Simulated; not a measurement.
Input for the program: U-r2SCAN/cc-pV(T+d)Z on Si2H6 (SMILES [SiH3][SiH3]), a point of a bond scan (R = 2.110 Å). Files ending in .json are basis or fitting sets from the Basis Set Exchange.

Input:
```yaml
crystal:
  periodic: [false, false, false]
  atoms:
    - {symbol: Si, position_ang: [-1.16818991, 0.09529470, -0.01499423]}
    - {symbol: Si, position_ang: [0.93455193, -0.07623576, 0.01199538]}
    - {symbol: H, position_ang: [-1.74824247, -0.84295055, -1.00657633]}
    - {symbol: H, position_ang: [-1.56707583, 1.47655437, -0.37970226]}
    - {symbol: H, position_ang: [-1.72749062, -0.22223836, 1.32155194]}
    - {symbol: H, position_ang: [1.33343785, -1.45749543, 0.37670341]}
    - {symbol: H, position_ang: [1.51460449, 0.86200949, 1.00357748]}
    - {symbol: H, position_ang: [1.49385264, 0.24129730, -1.32455079]}
basis:
  gaussian:
    orbitals: cc-pV_T+d_Z.json
hamiltonian:
  xc: {name: r2SCAN}
magnetization: {spin_polarized: true, initial_magnetization: 0}
```

### Question
Give the final energy of this run.

### Answer
-582.5279 hartree.

### Question
How many basis functions does it have, and what does it roughly cost on one machine?

### Answer
162 functions; roughly 7 core-seconds.
